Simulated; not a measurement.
Rock-salt YN was calculated with PBE0-D3(BJ) (PAW).

Settings: plane-wave cutoff 460 eV, 10×10×10 k mesh, Fermi–Dirac smearing 0.01 eV, scalar-relativistic PAW data made under PBE.

Cell (relaxed at this level):

```cif
data_N4Y4
_chemical_formula_sum 'Y4 N4'
_space_group_name_H-M_alt 'Fm-3m'
_space_group_IT_number 225
_space_group_name_Hall '-F 4 2 3'
_cell_length_a 4.84307
_cell_length_b 4.84307
_cell_length_c 4.84307
_cell_angle_alpha 90.000
_cell_angle_beta 90.000
_cell_angle_gamma 90.000
loop_
_atom_site_label
_atom_site_type_symbol
_atom_site_symmetry_multiplicity
_atom_site_Wyckoff_symbol
_atom_site_fract_x
_atom_site_fract_y
_atom_site_fract_z
_atom_site_occupancy
Y1 Y 4 a 0.00000 0.00000 0.00000 1
N1 N 4 b 0.50000 0.50000 0.50000 1
```
(The calculation used a cell of 2 atoms; values per cell refer to that cell.)

Problem. Estimate the band gap, smallest direct gap on the k points sampled, Γ–Γ gap, pressure derivative B′ of the bulk modulus and bulk modulus B0 that the calculation returns.

Solution. 
band gap: 1.68 eV (on the SCF k mesh)
smallest direct gap on the k points sampled: 2.11 eV
Γ–Γ gap: 5.08 eV
pressure derivative B′ of the bulk modulus: 4.2
bulk modulus B0: 182 GPa

Spin–orbit coupling is not included.

The computed numbers hold no vibrational or temperature effects.

Computing time: about 9 core-minutes (a rough figure).

The program is a quantum-chemistry and plane-wave code.
